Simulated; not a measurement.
# One shape, several levels: doublet C4H10S+

Wanted: a comparison of 6 runs (UHF/3-21G, UHF/6-31G*, UHSE06/6-31G*, UPBE-QIDH/6-31G*, UPBE0/6-31G*, RPA@PBE/6-31G*) of doublet C4H10S+. 

The results are computed with an electronic-structure code.

51 further runs of the same task are left out: 51 set aside as unsound or not needed.

## 1. The molecule

The species is C4H10S+ (15 atoms), meant as a doublet with charge +1. As SMILES of the parent species, `CSC(C)C`. Geometry: relaxed at PBE0-D4/def2-TZVP. This is one conformer, not always the lowest. That shape belongs to the parent species and isn't relaxed for this state.

Bond lengths: C1–S2 1.797 Å, S2–C3 1.819 Å, C3–C4 1.519 Å, C3–C5 1.519 Å, C1–H6 1.091 Å, C1–H7 1.091 Å, C1–H8 1.091 Å, C3–H9 1.095 Å, C4–H10 1.094 Å, C4–H11 1.093 Å, C4–H12 1.091 Å, C5–H13 1.091 Å, C5–H14 1.094 Å, C5–H15 1.093 Å. Some angles: C1–S2–C3 102.5°, S2–C3–C4 112.7°, S2–C3–C5 112.7°, C4–C3–C5 112.2°, S2–C1–H6 112.1°, S2–C1–H7 112.1°, S2–C1–H8 105.9°, S2–C3–H9 101.2°, C4–C3–H9 108.6°, C5–C3–H9 108.6°.

## 2. A single-point energy at UHF/3-21G (run 1)

The input, molecule.yaml:

```yaml
crystal:
  periodic: [false, false, false]
  atoms:
    - symbol: C
      position_ang: [-1.869160, -0.791070, 0.409210]
    - symbol: S
      position_ang: [-0.428270, -0.731540, 1.481200]
    - symbol: C
      position_ang: [0.807260, 0.100050, 0.436330]
    - symbol: C
      position_ang: [1.177310, -0.710950, -0.793200]
    - symbol: C
      position_ang: [0.417530, 1.526010, 0.088350]
    - symbol: H
      position_ang: [-2.222190, 0.205440, 0.140690]
    - symbol: H
      position_ang: [-1.685860, -1.376850, -0.492490]
    - symbol: H
      position_ang: [-2.650760, -1.286910, 0.985970]
    - symbol: H
      position_ang: [1.670670, 0.127880, 1.109990]
    - symbol: H
      position_ang: [2.003000, -0.232500, -1.328500]
    - symbol: H
      position_ang: [0.337080, -0.779420, -1.488800]
    - symbol: H
      position_ang: [1.479560, -1.723430, -0.522520]
    - symbol: H
      position_ang: [0.178340, 2.100250, 0.984340]
    - symbol: H
      position_ang: [1.237250, 2.025520, -0.436770]
    - symbol: H
      position_ang: [-0.451740, 1.547510, -0.573800]
basis:
  gaussian:
    orbitals: 3-21G.json
total_charge: 1
magnetization:
  spin_polarized: true
  initial_magnetization: 1
hamiltonian:
  xc: hf
accuracy: high
output:
  orbitals: {seedname: orbitals}
```

The basis set 3-21G is read from a file made from the Basis Set Exchange's data (not shown).

On the command line:

```bash
dft run molecule.yaml --threads 1 --pin off --max-ram 3480MiB --events-out events.jsonl --progress --plain --runs-dir runs
```

Standard output:

```text
Warning: RAYON_NUM_THREADS=1 ignored (pool sized by the plan → 1); use --threads N
Functional definition: HF
  name "HF"
  exchange = exact_x
  correlation = 0
1738 factors; integrals over basis functions are off by at most 8.8e-9 eV
mean field evaluation 1: about -15009.1077 eV, gradient 2.3e1 eV
mean field evaluation 2: about -15009.6149 eV, gradient 2.3e1 eV
mean field evaluation 4: about -15012.5515 eV, gradient 2.4e0 eV
mean field evaluation 8: about -15012.6200 eV, gradient 3.4e-1 eV
mean field evaluation 16: about -15012.6230 eV, gradient 2.6e-6 eV
mean field -15012.62304039 eV, -551.7037208128 hartree, gradient 6.7e-8 eV, S^2 0.758984; 0 other end points of the search recorded, 0 dependent functions left out
reference -15012.62304039 eV, -551.7037208128 hartree; 25, 24 occupied and 44, 45 virtual orbitals, 1738 factors
Total energy: -15012.62304039 eV, -551.7037208128 hartree
```

Run time: 1.7 s. Hardware: 1 thread of Arm Neoverse V2, shared host; peak memory 0.24 GiB.

## 3. The energy at UHF/6-31G(d) (spherical functions) (run 2)

molecule.yaml: that of step 2 with these lines changed.

```diff
@@ -35,3 +35,3 @@
   gaussian:
-    orbitals: 3-21G.json
+    orbitals: 6-31G_st_-spherical.json
 total_charge: 1
@@ -43,3 +43,2 @@
 accuracy: high
-output:
-  orbitals: {seedname: orbitals}
+output: {orbitals: {seedname: orbitals}}
```

The basis set 6-31G* is read from a file made from the Basis Set Exchange's data (not shown).

On the command line:

```bash
dft run molecule.yaml --threads 1 --pin off --max-ram 3480MiB --events-out events.jsonl --progress --plain --runs-dir runs
```

Standard output:

```text
Warning: RAYON_NUM_THREADS=1 ignored (pool sized by the plan → 1); use --threads N
[... 4 set-up lines as earlier in the session ...]
2401 factors; integrals over basis functions are off by at most 3.8e-9 eV
mean field evaluation 1: about -15085.2053 eV, gradient 2.7e1 eV
mean field evaluation 2: about -15085.2048 eV, gradient 2.6e1 eV
mean field evaluation 4: about -15089.3365 eV, gradient 3.1e0 eV
mean field evaluation 8: about -15089.4425 eV, gradient 1.2e-1 eV
mean field -15089.44279160 eV, -554.5267945994 hartree, gradient 1.5e-8 eV, S^2 0.763366; 0 other end points of the search recorded, 0 dependent functions left out
reference -15089.44279160 eV, -554.5267945994 hartree; 25, 24 occupied and 69, 70 virtual orbitals, 2401 factors
Total energy: -15089.44279160 eV, -554.5267945994 hartree
```

It took 5.4 s on 1 thread of Arm Neoverse V2, shared host; peak memory 0.4 GiB.

Runs 3 to 5 aren't shown in full; the table further down has their settings and results.

## 4. A single-point energy at RPA@PBE/6-31G(d) (spherical functions) (run 6)

The input, input.yaml:

```yaml
crystal:
  periodic: [false, false, false]
  atoms:
    - {symbol: C, position_ang: [-1.869160, -0.791070, 0.409210]}
    - {symbol: S, position_ang: [-0.428270, -0.731540, 1.481200]}
    - {symbol: C, position_ang: [0.807260, 0.100050, 0.436330]}
    - {symbol: C, position_ang: [1.177310, -0.710950, -0.793200]}
    - {symbol: C, position_ang: [0.417530, 1.526010, 0.088350]}
    - {symbol: H, position_ang: [-2.222190, 0.205440, 0.140690]}
    - {symbol: H, position_ang: [-1.685860, -1.376850, -0.492490]}
    - {symbol: H, position_ang: [-2.650760, -1.286910, 0.985970]}
    - {symbol: H, position_ang: [1.670670, 0.127880, 1.109990]}
    - {symbol: H, position_ang: [2.003000, -0.232500, -1.328500]}
    - {symbol: H, position_ang: [0.337080, -0.779420, -1.488800]}
    - {symbol: H, position_ang: [1.479560, -1.723430, -0.522520]}
    - {symbol: H, position_ang: [0.178340, 2.100250, 0.984340]}
    - {symbol: H, position_ang: [1.237250, 2.025520, -0.436770]}
    - {symbol: H, position_ang: [-0.451740, 1.547510, -0.573800]}
basis:
  gaussian:
    orbitals: 6-31G_st_-spherical.json
correlation:
  method: rpa
  frozen_orbitals: {C: 1, H: 0, S: 5}
hamiltonian:
  xc: {name: PBE}
total_charge: 1
magnetization:
  spin_polarized: true
  initial_magnetization: 1
accuracy: high
```

The basis set 6-31G* is read from a file made from the Basis Set Exchange's data (not shown).

On the command line:

```bash
dft run input.yaml --threads 1 --pin off --max-ram 3480MiB --events-out events.jsonl --progress --plain --runs-dir runs
```

Standard output:

```text
Warning: RAYON_NUM_THREADS=1 ignored (pool sized by the plan → 1); use --threads N
Functional definition: PBE
  name "PBE"
  parameter kappa = 0.804
  parameter beta = 0.06672455060314922
  exchange = pbe_x(kappa = kappa, mu = beta*pi^2/3)
  correlation = pbe_c(beta = beta)
2401 factors; integrals over basis functions are off by at most 3.8e-9 eV
mean field evaluation 1: about -15105.5885 eV, gradient 6.6e1 eV
mean field evaluation 2: about -15105.5667 eV, gradient 6.6e1 eV
mean field evaluation 4: about -15124.3225 eV, gradient 2.1e1 eV
mean field evaluation 8: about -15126.9672 eV, gradient 1.7e-1 eV
mean field evaluation 16: about -15126.9689 eV, gradient 1.4e-4 eV
mean field evaluation 32: about -15125.5156 eV, gradient 2.3e0 eV
mean field evaluation 64: about -15093.6498 eV, gradient 5.7e1 eV
mean field -15126.96891945 eV, -555.9058543621 hartree, gradient 8.0e-8 eV, S^2 0.752587; 5 other end points of the search recorded, 0 dependent functions left out
9 core orbitals not correlated: weight in the atoms' cores, before any rotation towards them, 1.000 or more for the frozen orbitals, at most 0.000 for the correlated occupied ones
reference -15088.25367981 eV, -554.4830955475 hartree; 16, 15 occupied and 69, 70 virtual orbitals, 2401 factors
Total energy: -15117.16849987 eV, -555.5456955853 hartree
```

It took 32 s on 1 thread of Arm Neoverse V2, shared host; peak memory 0.5 GiB.

## 5. Overview of the runs

| run | level | frozen core orbitals | energy (Eh) | HOMO energy (eV) | LUMO energy (eV) | ⟨S²⟩ | wall time |
| --- | --- | --- | --- | --- | --- | --- | --- |
| 1 | UHF/3-21G | – | -551.703721 | -17.61 | -6.26 | 0.759 | 1.7 s |
| 2 | UHF/6-31G* (spherical functions) | – | -554.526795 | -17.77 | -5.97 | 0.763 | 5.4 s |
| 3 | UHSE06/6-31G* (spherical functions) | – | -555.956074 | -13.93 | -10.85 | 0.754 | 22 s |
| 4 | UPBE-QIDH/6-31G* (spherical functions) | 9 | -555.782095 | -16.69 | -8.14 | 0.759 | 21 s |
| 5 | UPBE0/6-31G* (spherical functions) | – | -555.973478 | -14.33 | -10.46 | 0.754 | 22 s |
| 6 | RPA@PBE/6-31G* (spherical functions) | 9 | -555.545696 | – | – | 0.753 | 32 s |

## 6. What came out

```
                                quantity          value
                     run 6: total energy  -555.54570 Eh
 run 6: RPA correlation energy (valence)    -1062.6 mEh
run 6: ⟨S²⟩ of the reference determinant          0.753
```

**Reading.** Totals of different functionals can't be ranked against each other. All runs together took 1.7 min, the longest 32 s.
